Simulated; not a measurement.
**Reading a saddle point**

A first-order saddle point of C2H5NS, singlet, PBE0-D4/def2-TZVP, with one imaginary mode of 1945i cm⁻¹:

```
9
angstrom
H -1.2471 -0.3463 -0.8151
C 0.0428 -1.0317 -0.3808
C -0.0808 0.2597 0.2213
S 0.8573 1.0347 1.4626
N -1.1606 0.8181 -0.2806
H 0.4373 -1.8712 0.1858
H 0.4447 -0.9638 -1.3915
H 1.9471 0.2650 1.3284
H -1.2408 1.8354 -0.3302
```

Computed with an electronic-structure code (basis: def2-TZVPP and def2-QZVPP); correlated methods freeze the cores. Extrapolation: Hartree–Fock as exp(−7.88 √X), correlation as X^−2.97.

Q: Which contacts change along the imaginary mode, and what lies on either side? (Judge from chemistry; the calculation decides.)

A: By the calculation: The step is C₂H₅NS (CC(=N)S) → C₂H₅NS (C=C(N)S). Shortening one way: H1–N5; lengthening the same way: H1–C2.
```tsv
pair	one side (Å)	saddle (Å)	other side (Å)
H1–N5	2.50	1.28	1.01
H1–C2	1.09	1.52	2.58
```

Q: Which side is lower, and how far does the saddle lie above each? (Judge from chemistry; the value comes from the calculation.)

A: By the calculation: The side with H1–C2 short is lower by 0.333 eV; the saddle lies 2.877 eV above it and 2.544 eV above the other (CCSD(T) at an estimated basis limit (MP2 extrapolated from triple and quadruple zeta, plus CCSD(T) − MP2 in triple zeta); electronic energies).

No T1 diagnostic of these runs exceeds 0.017.

For scale, one of the runs: CCSD(T)/def2-TZVPP, 205 basis functions, launched by `dft run in.yaml --threads 4 --pin off --events-out ev --progress --plain --max-ram 9574MiB`. Time: 53 s of wall clock on 4 CPU threads of an Arm Neoverse V1; the host was shared. Peak host memory: 2.6 GiB.
